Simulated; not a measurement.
Molecular dynamics of C$_{2}$H$_{7}$B

The input (input.yaml):

```yaml
crystal:
  periodic: [false, false, false]
  atoms:
    - { symbol: B, position_ang: [-0.000354, -0.085644, -0.075583] }
    - { symbol: H, position_ang: [-0.002888, -0.276762, 1.13552] }
    - { symbol: C, position_ang: [1.382538, 0.092246, -0.789326] }
    - { symbol: H, position_ang: [1.791408, -0.945658, -0.872609] }
    - { symbol: H, position_ang: [1.343436, 0.502853, -1.81838] }
    - { symbol: H, position_ang: [2.134449, 0.641019, -0.186021] }
    - { symbol: C, position_ang: [-1.381085, -0.037189, -0.814072] }
    - { symbol: H, position_ang: [-2.124544, -0.761034, -0.421259] }
    - { symbol: H, position_ang: [-1.804941, 0.966018, -0.559484] }
    - { symbol: H, position_ang: [-1.338019, -0.095948, -1.920285] }
basis:
  gaussian: { orbitals: def2-SVP }
hamiltonian:
  xc: pbe
  dispersion: d4
md:
  timestep: 0.25
  n_steps: 166
  ensemble: nvt_nose_hoover
  temperature: 300.0
  initial_velocities: maxwell_boltzmann
  seed: 737925
```

Command:

```bash
$ dft run input.yaml --threads 2 --pin off --max-ram 3072MiB --backend cpu --events-out ev --progress --plain --runs-dir out
```

It starts from a relaxed structure.

Output, in part (one step line in 6, the closing report, with atoms numbered from 0):

```
md step     0: t =     0.00 fs  T =   300.0 K  F+E_penalty+E_count = -2857.92126574 eV  E_kin = 0.310224 eV  conserved = -2857.61104174 eV  (26 SCF iters)
md step     6: t =     1.50 fs  T =   240.5 K  F+E_penalty+E_count = -2857.85943598 eV  E_kin = 0.248694 eV  conserved = -2857.61074433 eV  (29 SCF iters)
md step    12: t =     3.00 fs  T =   174.1 K  F+E_penalty+E_count = -2857.79056781 eV  E_kin = 0.180031 eV  conserved = -2857.61055846 eV  (22 SCF iters)
md step    18: t =     4.50 fs  T =   191.5 K  F+E_penalty+E_count = -2857.80869696 eV  E_kin = 0.198041 eV  conserved = -2857.61072838 eV  (29 SCF iters)
md step    24: t =     6.00 fs  T =   214.9 K  F+E_penalty+E_count = -2857.83296047 eV  E_kin = 0.222190 eV  conserved = -2857.61093779 eV  (29 SCF iters)
md step    30: t =     7.50 fs  T =   157.0 K  F+E_penalty+E_count = -2857.77279632 eV  E_kin = 0.162354 eV  conserved = -2857.61072341 eV  (29 SCF iters)
md step    36: t =     9.00 fs  T =   125.6 K  F+E_penalty+E_count = -2857.73995590 eV  E_kin = 0.129832 eV  conserved = -2857.61051091 eV  (22 SCF iters)
md step    42: t =    10.50 fs  T =   198.8 K  F+E_penalty+E_count = -2857.81598677 eV  E_kin = 0.205608 eV  conserved = -2857.61093829 eV  (28 SCF iters)
md step    48: t =    12.00 fs  T =   203.0 K  F+E_penalty+E_count = -2857.82004547 eV  E_kin = 0.209966 eV  conserved = -2857.61090203 eV  (28 SCF iters)
md step    54: t =    13.50 fs  T =   134.1 K  F+E_penalty+E_count = -2857.74824248 eV  E_kin = 0.138685 eV  conserved = -2857.61061487 eV  (21 SCF iters)
md step    60: t =    15.00 fs  T =   119.4 K  F+E_penalty+E_count = -2857.73281046 eV  E_kin = 0.123429 eV  conserved = -2857.61063828 eV  (22 SCF iters)
md step    66: t =    16.50 fs  T =   154.0 K  F+E_penalty+E_count = -2857.76860070 eV  E_kin = 0.159278 eV  conserved = -2857.61084401 eV  (28 SCF iters)
md step    72: t =    18.00 fs  T =   141.3 K  F+E_penalty+E_count = -2857.75515861 eV  E_kin = 0.146116 eV  conserved = -2857.61089898 eV  (29 SCF iters)
md step    78: t =    19.50 fs  T =    74.3 K  F+E_penalty+E_count = -2857.68525525 eV  E_kin = 0.076800 eV  conserved = -2857.61057077 eV  (22 SCF iters)
md step    84: t =    21.00 fs  T =    95.0 K  F+E_penalty+E_count = -2857.70662735 eV  E_kin = 0.098259 eV  conserved = -2857.61069068 eV  (27 SCF iters)
md step    90: t =    22.50 fs  T =   152.4 K  F+E_penalty+E_count = -2857.76581814 eV  E_kin = 0.157559 eV  conserved = -2857.61098333 eV  (28 SCF iters)
md step    96: t =    24.00 fs  T =   117.8 K  F+E_penalty+E_count = -2857.72936583 eV  E_kin = 0.121841 eV  conserved = -2857.61071926 eV  (21 SCF iters)
md step   102: t =    25.50 fs  T =    87.7 K  F+E_penalty+E_count = -2857.69775783 eV  E_kin = 0.090690 eV  conserved = -2857.61061828 eV  (21 SCF iters)
md step   108: t =    27.00 fs  T =   115.5 K  F+E_penalty+E_count = -2857.72626064 eV  E_kin = 0.119452 eV  conserved = -2857.61075235 eV  (22 SCF iters)
md step   114: t =    28.50 fs  T =   138.7 K  F+E_penalty+E_count = -2857.74975331 eV  E_kin = 0.143384 eV  conserved = -2857.61087280 eV  (28 SCF iters)
md step   120: t =    30.00 fs  T =   103.8 K  F+E_penalty+E_count = -2857.71297562 eV  E_kin = 0.107289 eV  conserved = -2857.61076180 eV  (29 SCF iters)
md step   126: t =    31.50 fs  T =    76.5 K  F+E_penalty+E_count = -2857.68414021 eV  E_kin = 0.079061 eV  conserved = -2857.61056226 eV  (26 SCF iters)
md step   132: t =    33.00 fs  T =   131.6 K  F+E_penalty+E_count = -2857.74094566 eV  E_kin = 0.136082 eV  conserved = -2857.61087525 eV  (27 SCF iters)
md step   138: t =    34.50 fs  T =   147.6 K  F+E_penalty+E_count = -2857.75666958 eV  E_kin = 0.152652 eV  conserved = -2857.61084094 eV  (27 SCF iters)
md step   144: t =    36.00 fs  T =   121.6 K  F+E_penalty+E_count = -2857.72878159 eV  E_kin = 0.125737 eV  conserved = -2857.61063814 eV  (21 SCF iters)
md step   150: t =    37.50 fs  T =   139.5 K  F+E_penalty+E_count = -2857.74656958 eV  E_kin = 0.144238 eV  conserved = -2857.61069642 eV  (21 SCF iters)
md step   156: t =    39.00 fs  T =   180.9 K  F+E_penalty+E_count = -2857.78844797 eV  E_kin = 0.187038 eV  conserved = -2857.61079607 eV  (28 SCF iters)
md step   162: t =    40.50 fs  T =   192.9 K  F+E_penalty+E_count = -2857.79970951 eV  E_kin = 0.199507 eV  conserved = -2857.61084417 eV  (28 SCF iters)
md step   166: t =    41.50 fs  T =   174.6 K  F+E_penalty+E_count = -2857.77984749 eV  E_kin = 0.180569 eV  conserved = -2857.61075132 eV  (26 SCF iters)
Total energy: -2857.77987906 eV, -105.0214734829 hartree
Atom 0 at     0.005906    -0.139641    -0.147736 Å, force    -0.064507    -0.551794     0.645731 eV/Å
Atom 1 at     0.070697    -0.549406     1.014999 Å, force    -0.104784     0.133820    -0.032996 eV/Å
Atom 2 at     1.407957     0.124335    -0.766367 Å, force    -0.166877    -0.499468     0.261114 eV/Å
Atom 3 at     1.874196    -0.896501    -0.833380 Å, force     0.034905     0.255260     0.203997 eV/Å
Atom 4 at     1.433645     0.529142    -1.770819 Å, force     0.102183     0.530282    -0.727980 eV/Å
Atom 5 at     2.010472     0.716587    -0.046517 Å, force     0.199211    -0.060894    -0.159033 eV/Å
Atom 6 at    -1.418016    -0.015798    -0.782073 Å, force    -0.262559    -1.554924    -0.222517 eV/Å
Atom 7 at    -2.231087    -0.493243    -0.142683 Å, force     0.585731     0.487075    -0.694518 eV/Å
Atom 8 at    -1.608477     1.042328    -0.889427 Å, force    -0.375777     1.217831     0.059318 eV/Å
Atom 9 at    -1.480510    -0.376594    -1.855758 Å, force     0.052473     0.042811     0.666885 eV/Å
Dipole moment:     0.010088     0.056446    -0.135799 e Å
```

The run went to its last step. The conserved energy stayed within 0.056 meV per atom of its start (net change 0.029 meV per atom), so the integration is sound. The mean temperature of the second half is 57 % below the set value. A run of 0.042 ps of so small a system gives no equilibrium averages.

The same pairs are bonded in the first frame and the last. Pairs count as bonded within 1.25 times the sum of covalent radii (0.12 Å more for H–H).

Last frame:

```xyz
10
Properties=species:S:1:pos:R:3
B 0.006 -0.140 -0.148
H 0.071 -0.549 1.015
C 1.408 0.124 -0.766
H 1.874 -0.896 -0.833
H 1.434 0.529 -1.771
H 2.010 0.717 -0.046
C -1.418 -0.016 -0.782
H -2.231 -0.493 -0.143
H -1.609 1.042 -0.889
H -1.480 -0.377 -1.856
```

The run took 2.4 min on 2 threads of Arm Neoverse V1, with other jobs on the host, peak memory 0.13 GiB.
